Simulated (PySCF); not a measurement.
Partners of bromotrifluoromethane

Gas-phase complexes of bromotrifluoromethane, each in one structure from a short search with a few starts, optimised by PBE0-D3(BJ)/def2-SVPD; other ways of binding may lie lower. Energies in kcal/mol, wB97M-D3(BJ)/def2-SVPD, counterpoise-corrected (PySCF): interaction is complex less parts frozen as they stand in it, binding adds what it costs to deform them. Contacts are written partner···bromotrifluoromethane; electrostatic, Pauli and orbital are terms of the uncorrected same energy, whose rest is dispersion or correlation.

4 other partners are left out, for which the search missed the form known or expected to bind best.

Frequency runs check only 4 of the 6 structures; an imaginary mode is left, so that the point isn't a minimum, in the complex with ammonia (22i cm⁻¹), the complex with dinitrogen (24i cm⁻¹). 3 further partners within 0.25 kcal/mol of a listed one are not ranked.

Order these partners of bromotrifluoromethane by binding energy, strongest first: methylamine, ethylene, bromide, ammonia, formaldehyde, dinitrogen.

bromide (-11.7), methylamine (-4.6), ammonia (-4.0), formaldehyde (-2.9), ethylene (-0.8), dinitrogen (-0.5).
```tsv
partner	contact	distance (Å)	binding	interaction	electrostatic	Pauli	orbital
bromide	Br···Br	3.02	-11.7	-12.7	-24.6	27.7	-15.6
methylamine	N···Br	2.82	-4.6	-4.6	-11.7	13.1	-5.6
ammonia	N···Br	2.90	-4.0	-4.0	-8.7	8.9	-4.2
formaldehyde	O···Br	2.93	-2.9	-2.9	-5.3	5.3	-2.5
ethylene	C···F	3.51	-0.8	-0.9	-0.7	0.7	-0.7
dinitrogen	N···Br	3.91	-0.5	-0.5	-0.4	0.5	-0.9
```

Timing: 13 timed runs behind this (inputs of 6 to 12 atoms) took 29 s to 31 min of wall time each (median 63 s), on one thread of various AMD EPYC, Arm Neoverse and Intel Xeon processors. The hosts were shared with other jobs.
